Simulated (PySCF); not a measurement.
# C5H8O: a tour of settings, part 2 of 2

PySCF 2.14.0. Atoms count from 0.

## 4. Shielding tensors: BP86/pcSseg-1

What the job is given:

```
{"job": {"kind": "nmr", "xc": "BP86", "basis": "pcSseg-1", "pop": true, "grid": 4, "scf": {"guess": "vsap"}}, "charge": 0, "multiplicity": 1}
O      2.581671     0.004284     0.582643
C      1.554199    -0.296721    -0.334671
C      0.203988    -0.448240     0.334556
C     -1.041523    -0.262527    -0.477339
C     -1.949538     0.021482     0.676238
C     -0.660839     0.765187     0.522092
H      2.324004     0.787014     1.082372
H      1.852419    -1.239016    -0.802596
H      1.496616     0.476826    -1.115736
H      0.200802    -1.201806     1.120518
H     -1.205451    -0.260807    -1.532911
H     -2.040481    -0.715664     1.466694
H     -2.867998     0.557584     0.473426
H     -0.448546     1.811931     0.476803
```

With the program's defaults for keys left out, this is: GIAO BP86/pcSseg-1 NMR shielding, non-relativistic, gas phase.

Log:

```text
final grid: 296968 points
cycle   1  E = -265.1861678039  dE =  3.817e+00  |g| = 4.298e+00  |ddm| = 1.594e+01
cycle   2  E = -253.4031468545  dE =  1.178e+01  |g| = 7.510e+00  |ddm| = 1.686e+01
cycle   3  E = -268.5995834368  dE = -1.520e+01  |g| = 2.878e+00  |ddm| = 5.928e+00
cycle   4  E = -270.2055716233  dE = -1.606e+00  |g| = 9.691e-01  |ddm| = 2.684e+00
cycle   5  E = -270.4361755990  dE = -2.306e-01  |g| = 2.414e-01  |ddm| = 1.044e+00
cycle   6  E = -270.4390042184  dE = -2.829e-03  |g| = 2.071e-01  |ddm| = 3.455e-01
cycle   7  E = -270.4469649483  dE = -7.961e-03  |g| = 2.083e-02  |ddm| = 1.654e-01
cycle   8  E = -270.4470329489  dE = -6.800e-05  |g| = 1.127e-02  |ddm| = 2.854e-02
cycle   9  E = -270.4470616179  dE = -2.867e-05  |g| = 2.389e-03  |ddm| = 1.160e-02
cycle  10  E = -270.4470629457  dE = -1.328e-06  |g| = 7.460e-04  |ddm| = 3.899e-03
cycle  11  E = -270.4470630846  dE = -1.389e-07  |g| = 2.496e-04  |ddm| = 8.020e-04
cycle  12  E = -270.4470630995  dE = -1.498e-08  |g| = 9.360e-05  |ddm| = 3.692e-04
cycle  13  E = -270.4470631014  dE = -1.913e-09  |g| = 3.747e-05  |ddm| = 1.269e-04
cycle  14  E = -270.4470631017  dE = -2.954e-10  |g| = 1.450e-05  |ddm| = 4.353e-05
converged SCF energy = -270.4470631017

GIAO shielding tensors (ppm)
atom      isotropic    diamagn.    paramagn.     s11        s22        s33       span
  0 O      280.772     386.717    -105.945    237.226    278.094    326.996     89.770
  1 C      110.333     243.828    -133.495     80.804    104.866    145.329     64.525
  2 C      132.491     252.382    -119.891    102.746    116.098    178.628     75.882
  3 C      179.418     251.459     -72.042    140.754    192.343    205.155     64.401
  4 C      153.460     254.976    -101.516    140.128    140.536    179.716     39.588
  5 C      177.589     251.502     -73.913    131.695    193.965    207.107     75.413
  6 H       31.801      32.480      -0.679     22.936     31.673     40.793     17.857
  7 H       27.466      28.594      -1.128     22.279     28.587     31.532      9.252
  8 H       28.192      30.820      -2.627     22.967     30.400     31.210      8.242
  9 H       30.855      32.003      -1.147     25.329     29.931     37.306     11.977
 10 H       30.209      32.508      -2.298     24.215     27.969     38.444     14.229
 11 H       31.439      30.994       0.445     25.453     29.142     39.721     14.268
 12 H       30.485      30.317       0.168     24.916     26.112     40.428     15.512
 13 H       30.117      32.771      -2.654     24.399     28.013     37.939     13.540
```

Wall time 57 s (1 thread of Intel Xeon Platinum 8175M at 2.50GHz, shared host); peak memory 0.65 GiB.

This run: δ C1 72.0, C2 49.8, C4 28.9, C3 3.8, H7 3.88, H10 1.54 ppm (means over like atoms).

## 5. NMR shieldings: KT3/aug-cc-pVDZ

Same as in step 4 but for these lines:

```diff
@@ -1,2 +1,2 @@
-{"job": {"kind": "nmr", "xc": "BP86", "basis": "pcSseg-1", "pop": true, "grid": 4, "scf": {"guess": "vsap"}}, "charge": 0, "multiplicity": 1}
+{"job": {"kind": "nmr", "xc": "KT3", "basis": "aug-cc-pVDZ", "pop": false, "grid": 1, "scf": {"aux": "def2-qzvpp-jkfit"}}, "charge": 0, "multiplicity": 1}
 O      2.581671     0.004284     0.582643
```

Level: GIAO KT3/aug-cc-pVDZ NMR shielding, non-relativistic, gas phase.

Log:

```text
final grid: 50856 points
cycle   1  E = -274.5823714009  dE =  8.858e-01  |g| = 7.719e-01  |ddm| = 1.221e+01
cycle   2  E = -274.1918127792  dE =  3.906e-01  |g| = 1.540e+00  |ddm| = 6.350e+00
cycle   3  E = -274.7098242814  dE = -5.180e-01  |g| = 1.558e-01  |ddm| = 5.037e+00
cycle   4  E = -274.7141077848  dE = -4.284e-03  |g| = 8.540e-02  |ddm| = 6.326e-01
cycle   5  E = -274.7159240984  dE = -1.816e-03  |g| = 1.265e-02  |ddm| = 2.531e-01
cycle   6  E = -274.7159552201  dE = -3.112e-05  |g| = 6.017e-03  |ddm| = 4.320e-02
cycle   7  E = -274.7159640700  dE = -8.850e-06  |g| = 1.268e-03  |ddm| = 1.483e-02
cycle   8  E = -274.7159643972  dE = -3.272e-07  |g| = 6.054e-04  |ddm| = 3.634e-03
cycle   9  E = -274.7159644879  dE = -9.066e-08  |g| = 1.342e-04  |ddm| = 1.595e-03
cycle  10  E = -274.7159644923  dE = -4.467e-09  |g| = 3.582e-05  |ddm| = 4.341e-04
cycle  11  E = -274.7159644925  dE = -1.875e-10  |g| = 2.355e-05  |ddm| = 1.334e-04
converged SCF energy = -274.7159644925

GIAO shielding tensors (ppm)
atom      isotropic    diamagn.    paramagn.     s11        s22        s33       span
  0 O      282.595     386.184    -103.589    239.881    286.919    320.984     81.102
  1 C      129.273     216.502     -87.229    101.865    123.382    162.571     60.707
  2 C      147.892     166.058     -18.166    120.277    133.149    190.250     69.972
  3 C      192.795     201.488      -8.692    157.067    205.183    216.137     59.070
  4 C      169.468     194.714     -25.246    157.913    158.599    191.893     33.979
  5 C      191.403     202.484     -11.081    148.991    207.647    217.572     68.581
  6 H       31.990      30.570       1.420     23.315     31.744     40.912     17.597
  7 H       27.821      27.951      -0.130     22.830     29.017     31.618      8.788
  8 H       28.344      29.342      -0.998     23.330     30.566     31.134      7.804
  9 H       30.922      26.174       4.748     25.659     30.069     37.038     11.378
 10 H       30.438      32.786      -2.348     24.454     28.320     38.540     14.086
 11 H       31.680      28.966       2.714     25.937     29.359     39.744     13.807
 12 H       30.563      36.707      -6.144     25.096     26.158     40.435     15.340
 13 H       30.320      33.381      -3.060     24.550     28.391     38.020     13.470
```

Wall time 28 s (1 thread of Intel Xeon Platinum 8175M at 2.50GHz, shared host); peak memory 0.65 GiB.

In short: δ C1 65.5, C2 46.9, C4 25.4, C3 2.7, H7 3.89, H10 1.59 ppm (means over like atoms).

## 6. Shielding tensors: PBE0/6-31++G**

Same as in step 5 but for these lines:

```diff
@@ -1,2 +1,2 @@
-{"job": {"kind": "nmr", "xc": "KT3", "basis": "aug-cc-pVDZ", "pop": false, "grid": 1, "scf": {"aux": "def2-qzvpp-jkfit"}}, "charge": 0, "multiplicity": 1}
+{"job": {"kind": "nmr", "xc": "PBE0", "basis": "6-31++G**", "pop": true}, "charge": 0, "multiplicity": 1}
 O      2.581671     0.004284     0.582643
```

Level: GIAO PBE0/6-31++G** NMR shielding, non-relativistic, gas phase.

Log:

```text
coarse grid: 11480 points
cycle   1  E = -270.1635090398  dE =  1.052e+00  |g| = 5.904e-01  |ddm| = 7.080e+00
cycle   2  E = -270.0964083218  dE =  6.710e-02  |g| = 8.477e-01  |ddm| = 8.304e+00
cycle   3  E = -270.2370767771  dE = -1.407e-01  |g| = 7.138e-02  |ddm| = 4.773e+00
cycle   4  E = -270.2379638133  dE = -8.870e-04  |g| = 3.310e-02  |ddm| = 6.209e-01
cycle   5  E = -270.2382321052  dE = -2.683e-04  |g| = 5.032e-03  |ddm| = 2.269e-01
cycle   6  E = -270.2382372614  dE = -5.156e-06  |g| = 1.834e-03  |ddm| = 2.622e-02
final grid: 110224 points
cycle   7  E = -270.1842157844  dE = -3.117e-05  |g| = 9.216e-03  |ddm| = 1.105e-01
cycle   8  E = -270.1842001706  dE =  1.561e-05  |g| = 1.259e-02  |ddm| = 1.215e-01
cycle   9  E = -270.1842364747  dE = -3.630e-05  |g| = 1.155e-03  |ddm| = 5.942e-02
cycle  10  E = -270.1842367596  dE = -2.849e-07  |g| = 1.468e-04  |ddm| = 3.946e-03
cycle  11  E = -270.1842367635  dE = -3.930e-09  |g| = 5.433e-05  |ddm| = 1.820e-03
cycle  12  E = -270.1842367641  dE = -6.285e-10  |g| = 1.664e-05  |ddm| = 2.370e-04
converged SCF energy = -270.1842367641

GIAO shielding tensors (ppm)
atom      isotropic    diamagn.    paramagn.     s11        s22        s33       span
  0 O      297.637     374.204     -76.567    256.895    297.192    338.825     81.930
  1 C      132.528     239.069    -106.540    105.068    126.944    165.574     60.506
  2 C      152.116     264.054    -111.938    123.623    137.987    194.738     71.116
  3 C      195.895     244.211     -48.316    161.215    206.375    220.096     58.881
  4 C      171.514     261.260     -89.746    158.983    159.400    196.158     37.175
  5 C      194.148     248.291     -54.143    152.917    207.733    221.795     68.878
  6 H       31.638      27.718       3.921     22.445     31.126     41.344     18.899
  7 H       27.768      29.103      -1.334     22.546     28.702     32.058      9.512
  8 H       28.494      28.933      -0.438     23.260     30.516     31.706      8.446
  9 H       30.783      32.956      -2.173     24.970     29.720     37.659     12.689
 10 H       30.174      29.446       0.728     23.885     27.603     39.034     15.149
 11 H       31.538      33.312      -1.773     25.452     28.848     40.315     14.862
 12 H       30.621      29.986       0.635     24.834     25.954     41.076     16.242
 13 H       30.075      29.947       0.129     24.033     27.693     38.499     14.466
```

Run time: 19 s. Hardware: 1 thread of Intel Xeon Platinum 8175M at 2.50GHz, shared host; peak memory 0.74 GiB.

In short: δ C1 65.9, C2 46.3, C4 27.0, C3 3.4, H7 3.72, H10 1.73 ppm (means over like atoms).

## 7. Run by run: NMR shifts

Shifts (ppm) of some atoms, chosen among heavy atoms and hydrogens apart, means over like atoms, with basis size and wall time:

| run | C1 | C2 | C4 | C3 | H9 | H6 | O0 | functions | time |
| --- | --- | --- | --- | --- | --- | --- | --- | --- | --- |
| PBE0/pcSseg-1 | 68.7 | 47.2 | 27.7 | 2.6 | 0.85 | 0.11 | 45.5 | 142 | 24 s |
| BP86/pcSseg-1 | 72.0 | 49.8 | 28.9 | 3.8 | 0.85 | -0.09 | 53.5 | 142 | 57 s |
| KT3/aug-cc-pVDZ | 65.5 | 46.9 | 25.4 | 2.7 | 1.05 | -0.02 | 49.5 | 210 | 28 s |
| PBE0/6-31++G** | 65.9 | 46.3 | 27.0 | 3.4 | 1.07 | 0.21 | 40.4 | 156 | 19 s |

## 8. What came out

This closing draws on all 2 parts.

```
                                                                  quantity                                   value
   13C shifts against TMS (PBE0/pcSseg-1, means over atoms taken as alike)               68.7, 47.2, 27.7, 2.6 ppm
    1H shifts against TMS (PBE0/pcSseg-1, means over atoms taken as alike)  3.70, 1.60, 1.20, 0.85, 0.28, 0.11 ppm
                                    17O shifts against H2O (PBE0/pcSseg-1)                                45.5 ppm
potential on the surface of density 0.002 e/bohr³, 1st and 99th percentile                      -1.67 V and 1.85 V
                                           lowest singlet (PBE0/def2-SVPD)             6.91 eV (179 nm), f = 0.005
                                  brightest single state of those computed             state 4, 7.48 eV, f = 0.052
                                                            lowest triplet                                 6.71 eV
                                                  range of the shift of O0                        40.4 to 53.5 ppm
```

Single values in the summary come from the first sound run of each kind (PBE0/pcSseg-1; PBE0/def2-SVPD), which need not be the best level. C1 (sp3 CH2 bonded to O) lies farthest downfield among carbon, at 68.7 ppm; pulled downfield by the heteroatom. The most deshielded hydrogen is H7, H8 (mean) (hydrogen on an sp3 CH2 bonded to O), at 3.70 ppm: its carbon carries O, hence the downfield position. At PBE0/pcSseg-1: Shielding is most anisotropic at O0 (span 89 ppm, paramagnetic term -96 ppm). The first singlet state (HOMO→LUMO 0.86, HOMO−1→LUMO 0.12) lies at 6.91 eV and is weak; of the 6 states computed, the strongest absorption comes from state 4 at 7.48 eV. The lowest triplet lies 0.20 eV below the lowest singlet (triplets in Tamm-Dancoff, singlets in full TDDFT). At PBE0/def2-SVPD, states above −ε(HOMO) (7.38 eV) lie where TDDFT describes them poorly and they hang on the basis; the brightest is among them. In ppm, O0 moves most: its shift spreads over 13.0 ppm, from 40.4 (PBE0/6-31++G**) to 53.5 (BP86/pcSseg-1).
